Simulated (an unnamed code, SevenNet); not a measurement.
# How the equilibrium lattice constant a of 1T (CdI2-type) SnSe2 moves with the method

No measured value is used here.

| level (code) | value (Å) |
|---|---|
| SevenNet-l3i5 | 3.875 |
| LDA (unnamed code) | 3.800 |
| PBE (unnamed code) | 3.872 |
| RPBE (unnamed code) | 3.912 |
| PBE-D4 (unnamed code) | 3.837 |
| r²SCAN-D4 (unnamed code) | 3.829 |
| r²SCAN+rVV10 (unnamed code) | 3.825 |
| r²SCANh (unnamed code) | 3.828 |

SevenNet-l3i5: it is trained on PBE and PBE+U data without a dispersion term, and its cell is close to PBE's, with widely spaced layers (c is 6.88 Å, against 6.96 Å under PBE and 6.01 Å under PBE-D4). LDA: LDA has no dispersion term either, though it tends to give short spacings of layers, chains or molecules. PBE, RPBE: for a layered or molecular solid the relaxed cell lies over 5 % above the published volume, where the minimum can be shallow. PBE, RPBE, r²SCANh: the cell comes from a level without a dispersion term, which matters for the spacing of layers, chains or molecules. Cutoffs and k meshes differ between the levels. The unnamed code's density-functional and Hartree–Fock values are scalar-relativistic unless marked +SOC, with PAW data made under PBE.

Machine-learned potentials (SevenNet-l3i5) are trained on DFT data: a solid inside that data is no test of them.

The unnamed code is a program for electronic structure.
